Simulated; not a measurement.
Born–Oppenheimer molecular dynamics of H7OSi2 (10 atoms, charge 0, multiplicity 2). It starts at the highest image of a converged band. Of that band: A vibrational analysis at the climbing image gives one clearly imaginary mode, 1997i cm⁻¹, and a faint second one (33i cm⁻¹) that may be numerical noise or a soft torsion: probably a first-order saddle point.

These are results of UHF/6-31G* in the program, not measurements.

```yaml
ensemble: NVE (velocity Verlet)
time_step: 0.5 fs
steps_asked: 200
starting_velocities_drawn_for: 100 K
seed: 9774
```

Frames 1 fs apart, positions in Å, forces in eV/Å.

Velocities at 35 fs (Å/ps):

```
Si -1.17 0.59 -0.84
H 10.05 -12.52 -43.89
H 2.04 -13.75 3.19
H 0.18 -15.51 -7.21
O 0.67 -1.26 -3.18
Si 0.72 1.26 0.84
H 5.64 1.25 6.40
H -12.51 1.99 1.85
H -3.32 -8.86 -9.25
H -0.33 15.79 99.20
```

```xyz
10
Properties=species:S:1:pos:R:3:forces:R:3 time_fs=35 energy_less_start_eV=-0.603 T=683
Si 0.008 -0.010 0.016 -0.31 0.62 1.73
H -0.279 0.495 1.508 0.46 -0.42 -1.84
H 1.450 -0.267 -0.154 -0.06 0.16 0.04
H -0.484 0.960 -0.976 0.15 0.14 0.13
O -0.814 -1.389 -0.202 0.00 -0.30 -0.13
Si -1.664 -2.632 0.415 -0.25 -0.13 -0.19
H -0.931 -3.245 1.540 -0.07 -0.03 -0.02
H -2.973 -2.124 0.874 0.04 -0.14 0.08
H -1.883 -3.632 -0.657 0.05 0.08 0.20
H -0.096 1.220 5.206 0.00 0.00 0.00
10
Properties=species:S:1:pos:R:3:forces:R:3 time_fs=36 energy_less_start_eV=-0.678 T=755
Si 0.006 -0.009 0.016 -0.03 0.25 1.16
H -0.267 0.480 1.456 0.31 -0.18 -1.18
H 1.452 -0.280 -0.151 -0.13 0.21 0.02
H -0.483 0.945 -0.983 0.12 0.26 0.03
O -0.813 -1.391 -0.205 -0.06 -0.35 -0.09
Si -1.663 -2.631 0.415 -0.40 -0.26 -0.25
H -0.926 -3.244 1.546 -0.14 0.02 -0.11
H -2.985 -2.123 0.876 0.25 -0.20 0.02
H -1.886 -3.640 -0.665 0.09 0.25 0.40
H -0.096 1.236 5.306 0.00 0.00 0.00
10
Properties=species:S:1:pos:R:3:forces:R:3 time_fs=37 energy_less_start_eV=-0.709 T=784
Si 0.005 -0.009 0.016 0.28 -0.23 0.19
H -0.252 0.465 1.393 0.09 0.20 -0.11
H 1.453 -0.290 -0.147 -0.17 0.24 0.00
H -0.481 0.933 -0.989 0.10 0.36 -0.05
O -0.812 -1.392 -0.208 -0.13 -0.38 -0.05
Si -1.663 -2.630 0.416 -0.50 -0.35 -0.28
H -0.922 -3.242 1.552 -0.20 0.06 -0.18
H -2.994 -2.124 0.879 0.40 -0.25 -0.03
H -1.888 -3.646 -0.669 0.11 0.35 0.52
H -0.097 1.252 5.405 0.00 0.00 0.00
10
Properties=species:S:1:pos:R:3:forces:R:3 time_fs=38 energy_less_start_eV=-0.657 T=733
Si 0.004 -0.008 0.015 0.61 -0.81 -1.19
H -0.236 0.451 1.329 -0.20 0.71 1.32
H 1.452 -0.299 -0.144 -0.17 0.26 -0.02
H -0.478 0.924 -0.996 0.09 0.41 -0.11
O -0.812 -1.394 -0.212 -0.17 -0.38 -0.01
Si -1.662 -2.629 0.417 -0.55 -0.39 -0.29
H -0.920 -3.240 1.555 -0.22 0.08 -0.22
H -3.000 -2.127 0.881 0.48 -0.25 -0.05
H -1.889 -3.649 -0.669 0.12 0.38 0.56
H -0.097 1.268 5.504 0.00 0.00 0.00
10
Properties=species:S:1:pos:R:3:forces:R:3 time_fs=39 energy_less_start_eV=-0.544 T=626
Si 0.003 -0.007 0.015 0.87 -1.35 -2.62
H -0.222 0.444 1.278 -0.49 1.22 2.75
H 1.449 -0.305 -0.140 -0.13 0.26 -0.04
H -0.474 0.919 -1.004 0.09 0.42 -0.12
O -0.811 -1.396 -0.215 -0.19 -0.34 0.03
Si -1.662 -2.628 0.417 -0.54 -0.39 -0.26
H -0.920 -3.237 1.556 -0.21 0.08 -0.21
H -3.002 -2.132 0.882 0.48 -0.23 -0.05
H -1.889 -3.648 -0.663 0.11 0.33 0.51
H -0.097 1.284 5.603 0.00 0.00 0.00
10
Properties=species:S:1:pos:R:3:forces:R:3 time_fs=40 energy_less_start_eV=-0.480 T=565
Si 0.003 -0.008 0.014 0.95 -1.60 -3.38
H -0.213 0.448 1.253 -0.64 1.48 3.46
H 1.445 -0.309 -0.138 -0.06 0.25 -0.06
H -0.469 0.918 -1.013 0.10 0.37 -0.08
O -0.811 -1.398 -0.218 -0.18 -0.26 0.07
Si -1.662 -2.627 0.418 -0.47 -0.34 -0.19
H -0.922 -3.234 1.556 -0.17 0.06 -0.16
H -2.998 -2.140 0.884 0.40 -0.17 -0.02
H -1.888 -3.644 -0.652 0.09 0.21 0.37
H -0.098 1.299 5.702 0.00 0.00 0.00
10
Properties=species:S:1:pos:R:3:forces:R:3 time_fs=41 energy_less_start_eV=-0.545 T=627
Si 0.002 -0.008 0.011 0.77 -1.38 -3.00
H -0.209 0.466 1.260 -0.58 1.29 2.97
H 1.440 -0.310 -0.135 0.02 0.22 -0.07
H -0.464 0.921 -1.022 0.11 0.29 0.00
O -0.811 -1.401 -0.222 -0.15 -0.13 0.09
Si -1.662 -2.627 0.418 -0.36 -0.27 -0.10
H -0.926 -3.230 1.554 -0.11 0.03 -0.07
H -2.991 -2.149 0.884 0.24 -0.08 0.02
H -1.886 -3.638 -0.638 0.05 0.03 0.16
H -0.098 1.315 5.802 0.00 0.00 0.00
10
Properties=species:S:1:pos:R:3:forces:R:3 time_fs=42 energy_less_start_eV=-0.669 T=746
Si 0.002 -0.009 0.007 0.44 -0.79 -1.80
H -0.212 0.497 1.295 -0.37 0.75 1.63
H 1.436 -0.309 -0.134 0.10 0.19 -0.07
H -0.457 0.926 -1.032 0.13 0.18 0.10
O -0.811 -1.403 -0.225 -0.10 0.01 0.11
Si -1.663 -2.626 0.419 -0.22 -0.17 0.01
H -0.931 -3.225 1.551 -0.02 -0.02 0.02
H -2.982 -2.159 0.886 0.03 0.03 0.08
H -1.883 -3.632 -0.622 0.01 -0.18 -0.08
H -0.098 1.331 5.901 0.00 0.00 0.00
10
Properties=species:S:1:pos:R:3:forces:R:3 time_fs=43 energy_less_start_eV=-0.729 T=803
Si 0.002 -0.011 0.003 0.10 -0.12 -0.48
H -0.217 0.534 1.346 -0.15 0.13 0.16
H 1.433 -0.306 -0.133 0.17 0.15 -0.06
H -0.449 0.933 -1.041 0.14 0.07 0.20
O -0.810 -1.405 -0.228 -0.04 0.17 0.11
Si -1.663 -2.626 0.419 -0.07 -0.10 0.12
H -0.936 -3.221 1.548 0.06 -0.06 0.12
H -2.973 -2.168 0.887 -0.18 0.14 0.13
H -1.881 -3.627 -0.607 -0.03 -0.38 -0.31
H -0.099 1.347 6.000 0.00 0.00 0.00
10
Properties=species:S:1:pos:R:3:forces:R:3 time_fs=44 energy_less_start_eV=-0.691 T=767
Si 0.002 -0.012 -0.001 -0.14 0.43 0.53
H -0.224 0.573 1.398 0.02 -0.39 -0.97
H 1.431 -0.302 -0.132 0.22 0.12 -0.04
H -0.440 0.941 -1.048 0.13 -0.03 0.27
O -0.810 -1.408 -0.231 0.02 0.32 0.12
Si -1.663 -2.625 0.419 0.04 -0.08 0.19
H -0.941 -3.217 1.547 0.13 -0.09 0.20
H -2.965 -2.176 0.891 -0.36 0.23 0.17
H -1.878 -3.626 -0.595 -0.06 -0.51 -0.47
H -0.099 1.363 6.099 0.00 0.00 0.00
10
Properties=species:S:1:pos:R:3:forces:R:3 time_fs=45 energy_less_start_eV=-0.602 T=682
Si 0.003 -0.013 -0.005 -0.27 0.80 1.16
H -0.231 0.608 1.441 0.13 -0.75 -1.69
H 1.431 -0.297 -0.132 0.22 0.08 -0.02
H -0.429 0.948 -1.052 0.11 -0.10 0.31
O -0.810 -1.410 -0.234 0.07 0.44 0.12
Si -1.664 -2.625 0.420 0.09 -0.13 0.22
H -0.944 -3.215 1.547 0.18 -0.10 0.23
H -2.960 -2.183 0.895 -0.45 0.29 0.18
H -1.876 -3.630 -0.587 -0.07 -0.53 -0.53
H -0.099 1.378 6.198 0.00 0.00 0.00
10
Properties=species:S:1:pos:R:3:forces:R:3 time_fs=46 energy_less_start_eV=-0.522 T=605
Si 0.003 -0.014 -0.009 -0.29 1.02 1.51
H -0.237 0.636 1.468 0.19 -0.97 -2.07
H 1.434 -0.291 -0.132 0.19 0.05 0.00
H -0.418 0.955 -1.054 0.07 -0.13 0.31
O -0.810 -1.412 -0.237 0.10 0.53 0.12
Si -1.664 -2.624 0.420 0.06 -0.27 0.21
H -0.946 -3.213 1.550 0.19 -0.09 0.22
H -2.960 -2.186 0.902 -0.45 0.30 0.15
H -1.875 -3.639 -0.585 -0.06 -0.44 -0.46
H -0.100 1.394 6.298 0.00 0.00 0.00
```

Of the whole run (100 fs, mean temperature of the second half 682 K): The conserved energy stayed within 0.25 meV per atom of its start (net change -0.19 meV per atom), so the integration is sound. The kinetic energy rose, since the run started high on the potential surface and went downhill. It ends in pieces (H + H6OSi2), so much of that is their flight and rotation, not heat. A run of 0.1 ps of so small a system gives no equilibrium averages.

The run took 3.2 min on 1 thread of Arm Neoverse V2, on a shared host, peak memory 0.14 GiB.
